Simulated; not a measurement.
K3Sb (Fm-3m, No. 225; cell taken from a computed entry), treated with G0W0@HSE06 (plane waves, hard PAW, contour deformation, complete-basis limit).

Settings: largest k mesh 6×6×6 (not extrapolated in the mesh).

Cell (fixed, not relaxed at this level and not confirmed as the measured one):

```cif
data_K3Sb
_chemical_formula_sum 'K3 Sb1'
_space_group_name_H-M_alt 'P 1'
_space_group_IT_number 1
_cell_length_a 5.97868
_cell_length_b 5.97868
_cell_length_c 5.97868
_cell_angle_alpha 60.000
_cell_angle_beta 60.000
_cell_angle_gamma 60.000
loop_
_space_group_symop_operation_xyz
  'x, y, z'
loop_
_atom_site_label
_atom_site_type_symbol
_atom_site_fract_x
_atom_site_fract_y
_atom_site_fract_z
_atom_site_occupancy
K1 K 0.50000 0.50000 0.50000 1
K2 K 0.75000 0.75000 0.75000 1
K3 K 0.25000 0.25000 0.25000 1
Sb1 Sb 0.00000 0.00000 0.00000 1
```

Estimate the band gap that the calculation returns.


* **band gap**: 1.81 eV

Note: GW on a hybrid start was not checked against another program; the gap holds a correction of +0.02 eV to the complete basis.

Spin–orbit coupling is not included; with these elements it can move the gap by several tenths of an eV or more.

The computed numbers hold no vibrational or temperature effects.

Cost on a shared machine: very roughly 10 core-hours.

The program is a first-principles code.
